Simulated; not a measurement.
fcc Co (high-temperature phase)

Method: r²SCAN+rVV10 (PAW).

Numerical settings: plane-wave cutoff 500 eV, 36×36×36 k mesh, Fermi–Dirac smearing 0.1 eV, spin-polarised with parallel moments, scalar-relativistic PAW data made under PBE.

Cell: relaxed at this level.

```json
{
 "equilibrium_volume_per_atom": "10.72 Å³/atom",
 "lattice_constant_a": "3.501 Å",
 "band_gap": "none"
}
```

Note: the magnetic order was assumed, not searched for or taken from measurement; a magnet's gap depends somewhat on the PAW data.

Computed values are for the static lattice.

Cost on a shared machine: roughly 7 core-minutes.

The program is a code for electronic structure.
